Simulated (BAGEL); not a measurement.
# B3LYP/6-31G(d) (density fitting with qzvpp-jkfit, spherical functions) run of C2H3FO2 (SMILES O=COCF)

Aim: the energy change on altering one bond length of C2H3FO2 at B3LYP/6-31G* (density fitting with qzvpp-jkfit, spherical functions), from 2 runs. 

The calculation is run with BAGEL 1.2.2.

1 further run of the same task is left out (set aside as unsound or not needed).

### 1 Starting point

C2H3FO2: 8 atoms, total charge 0, spin state singlet. SMILES: `O=COCF`. The coordinates come from a PBE0-D4/def2-TZVP relaxation. This is one conformer, not always the lowest.

Bond lengths: O1–C2 1.196 Å, C2–O3 1.334 Å, O3–C4 1.414 Å, C4–F5 1.349 Å, C2–H6 1.098 Å, C4–H7 1.092 Å, C4–H8 1.092 Å. Angles: O1–C2–O3 125.2°, C2–O3–C4 115.0°, O3–C4–F5 105.8°, O1–C2–H6 125.4°, O3–C2–H6 109.4°, O3–C4–H7 110.1°, O3–C4–H8 110.1°, F5–C4–H7 109.7°, F5–C4–H8 109.7°, H7–C4–H8 111.4°.

### 2 The energy at B3LYP/6-31G(d) (density fitting with qzvpp-jkfit, spherical functions)

The input, job.json:

```json
{ "bagel": [

{
  "title": "molecule",
  "basis": "6-31gs.json",
  "df_basis": "qzvpp-jkfit",
  "angstrom": true,
  "geometry": [
    { "atom": "O", "xyz": [    0.561400,   -0.695600,    1.563400 ] },
    { "atom": "C", "xyz": [    0.375700,    0.425200,    1.190700 ] },
    { "atom": "O", "xyz": [   -0.041500,    0.770500,   -0.028000 ] },
    { "atom": "C", "xyz": [   -0.266100,   -0.310100,   -0.912300 ] },
    { "atom": "F", "xyz": [   -0.658800,    0.244800,   -2.077600 ] },
    { "atom": "H", "xyz": [    0.521600,    1.329700,    1.796700 ] },
    { "atom": "H", "xyz": [    0.659900,   -0.869100,   -1.063800 ] },
    { "atom": "H", "xyz": [   -1.060000,   -0.952500,   -0.524700 ] }
  ]
},
{
  "title": "ks",
  "xc_func": "b3lyp"
},
{
  "title": "print",
  "file": "orbitals.molden",
  "orbitals": true
}

]}
```

The basis set 6-31G* is read from a file made from the Basis Set Exchange's data (not shown).

On the command line:

```bash
$ BAGEL_NUM_THREADS=1 BAGEL job.json > job.out
```

The program printed:

```text
* using 1 threads per process

  ===============================================================
  ===============================================================

  *** Geometry ***

  { "atom" : "O", "xyz" : [      1.060892,     -1.314493,      2.954398 ] },
  { "atom" : "C", "xyz" : [      0.709970,      0.803512,      2.250097 ] },
  { "atom" : "O", "xyz" : [     -0.078424,      1.456034,     -0.052912 ] },
  { "atom" : "C", "xyz" : [     -0.502856,     -0.586004,     -1.723997 ] },
  { "atom" : "F", "xyz" : [     -1.244952,      0.462605,     -3.926095 ] },
  { "atom" : "H", "xyz" : [      0.985681,      2.512769,      3.395271 ] },
  { "atom" : "H", "xyz" : [      1.247030,     -1.642361,     -2.010291 ] },
  { "atom" : "H", "xyz" : [     -2.003110,     -1.799964,     -0.991539 ] },

  Number of auxiliary basis functions:      435

  Since a DF basis is specified, we compute 2- and 3-index integrals:
    o Being stored without compression. Storage requirement is 0.020 GB

  Number of basis functions:       76
  Number of electrons      :       40

    * METHOD: MOLECULE                             0.15

  *** Kohn-Sham DFT ***

    * Removing 15225 points whose weight is below 1.00e-10
    * Grid points: 104023

  === Nuclear Repulsion ===
   177.6903050885

       - DIIS with orbital gradients will be used.

  === KS iteration (b3lyp / 6-31gs.json) ===
      0       -299.33445452          0.14388171           0.46
      1       -284.07272193          0.18835555           0.41
      2       -265.05616947          0.27091663           0.35
      3       -312.52087586          0.13845499           0.41
      4       -300.10380178          0.16041394           0.38
      5       -327.83687491          0.03287832           0.39
      6       -327.21908044          0.05406165           0.39
      7       -328.23678572          0.01053145           0.36
      8       -328.28563665          0.00134151           0.30
      9       -328.28616795          0.00057652           0.46
     10       -328.28626248          0.00023692           0.48
     11       -328.28628205          0.00002526           0.46
     12       -328.28628210          0.00002362           0.51
     13       -328.28628228          0.00000692           0.50
     14       -328.28628229          0.00000234           0.41
     15       -328.28628229          0.00000045           0.26
     16       -328.28628229          0.00000015           0.44
     17       -328.28628229          0.00000004           0.29
     18       -328.28628229          0.00000002           0.46
     19       -328.28628229          0.00000002           0.46
     20       -328.28628229          0.00000000           0.49
    * SCF iteration converged.

    * Permanent dipole moment:
           (    0.014191,    -0.148283,    -0.003798) a.u.

    * METHOD: KS                                   9.43

    * METHOD: PRINT                                0.01

  ===============================================================
```

Wall time 9.9 s (1 thread of Intel Xeon 6975P-C (Granite Rapids), shared host); peak memory 0.39 GiB.

### 3 The distorted shape

The input, input.json:

```json
{ "bagel" : [

{
  "title" : "molecule",
  "basis" : "6-31gs.json",
  "df_basis" : "qzvpp-jkfit",
  "angstrom" : true,
  "geometry" : [
    { "atom" : "O", "xyz" : [       0.589255,      -0.863721,       1.619305 ] },
    { "atom" : "C", "xyz" : [       0.375700,       0.425200,       1.190700 ] },
    { "atom" : "O", "xyz" : [      -0.041500,       0.770500,      -0.028000 ] },
    { "atom" : "C", "xyz" : [      -0.266100,      -0.310100,      -0.912300 ] },
    { "atom" : "F", "xyz" : [      -0.658800,       0.244800,      -2.077600 ] },
    { "atom" : "H", "xyz" : [       0.521600,       1.329700,       1.796700 ] },
    { "atom" : "H", "xyz" : [       0.659900,      -0.869100,      -1.063800 ] },
    { "atom" : "H", "xyz" : [      -1.060000,      -0.952500,      -0.524700 ] }
  ]
},

{ "title" : "ks", "xc_func" : "b3lyp", "charge" : 0 },

{ "title" : "print", "file" : "orbitals.molden", "orbitals" : true }

]}
```

The basis set 6-31G* is read from a file made from the Basis Set Exchange's data (not shown).

On the command line:

```bash
$ BAGEL_NUM_THREADS=1 BAGEL input.json > input.out
```

The program printed:

```text
* using 1 threads per process

  ===============================================================
  ===============================================================

  *** Geometry ***

  { "atom" : "O", "xyz" : [      1.113531,     -1.632196,      3.060043 ] },
  { "atom" : "C", "xyz" : [      0.709970,      0.803512,      2.250097 ] },
  { "atom" : "O", "xyz" : [     -0.078424,      1.456034,     -0.052912 ] },
  { "atom" : "C", "xyz" : [     -0.502856,     -0.586004,     -1.723997 ] },
  { "atom" : "F", "xyz" : [     -1.244952,      0.462605,     -3.926095 ] },
  { "atom" : "H", "xyz" : [      0.985681,      2.512769,      3.395271 ] },
  { "atom" : "H", "xyz" : [      1.247030,     -1.642361,     -2.010291 ] },
  { "atom" : "H", "xyz" : [     -2.003110,     -1.799964,     -0.991539 ] },

  Number of auxiliary basis functions:      435

  Since a DF basis is specified, we compute 2- and 3-index integrals:
    o Being stored without compression. Storage requirement is 0.020 GB

  Number of basis functions:       76
  Number of electrons      :       40

    * METHOD: MOLECULE                             0.18

  *** Kohn-Sham DFT ***

    * Removing 14947 points whose weight is below 1.00e-10
    * Grid points: 104301

  === Nuclear Repulsion ===
   173.1510063008

       - DIIS with orbital gradients will be used.

  === KS iteration (b3lyp / 6-31gs.json) ===
      0       -299.55028637          0.14549758           0.48
      1       -261.52437475          0.18750026           0.46
      2       -251.91495943          0.22675400           0.45
      3       -318.85123668          0.11476227           0.45
      4       -313.44962382          0.14128973           0.45
      5       -326.97330532          0.05529452           0.47
      6       -327.32293982          0.04751396           0.45
      7       -327.63453709          0.04217823           0.30
      8       -328.14317653          0.01698475           0.38
      9       -328.15903108          0.01596759           0.39
     10       -328.24982398          0.00398639           0.50
     11       -328.25541678          0.00073017           0.49
     12       -328.25560380          0.00021188           0.54
     13       -328.25562030          0.00004630           0.50
     14       -328.25562101          0.00001599           0.47
     15       -328.25562104          0.00001432           0.26
     16       -328.25562111          0.00000371           0.41
     17       -328.25562112          0.00000128           0.36
     18       -328.25562112          0.00000016           0.45
     19       -328.25562112          0.00000008           0.45
     20       -328.25562112          0.00000004           0.45
     21       -328.25562112          0.00000001           0.45
     22       -328.25562112          0.00000001           0.46
    * SCF iteration converged.

    * Permanent dipole moment:
           (    0.088356,    -0.394021,     0.180387) a.u.

    * METHOD: KS                                  10.82

    * METHOD: PRINT                                0.01

  ===============================================================
```

Wall time 11 s (1 thread of Intel Xeon 6975P-C (Granite Rapids), shared host); peak memory 0.39 GiB.

### 4 Results

At B3LYP/6-31G* (density fitting with qzvpp-jkfit, spherical functions):

| quantity | value |
| --- | --- |
| first shape: total energy | -328.28628 Eh |
| first shape: dipole moment | 0.38 D |
| first shape: HOMO energy | -8.08 eV |
| first shape: LUMO energy | -0.16 eV |
| first shape: HOMO–LUMO gap | 7.92 eV |
| distorted shape: total energy | -328.25562 Eh |
| distorted shape: dipole moment | 1.12 D |
| distorted shape: HOMO energy | -7.66 eV |
| distorted shape: LUMO energy | -1.30 eV |
| distorted shape: HOMO–LUMO gap | 6.36 eV |
| energy change with the O1–C2 bond stretched from 1.196 to 1.375 Å | 0.834 eV |

With the O1–C2 bond stretched from 1.196 to 1.375 Å the energy rises by 0.83 eV (19.2 kcal/mol). The first shape isn't relaxed at this level, so the change isn't measured from a minimum.
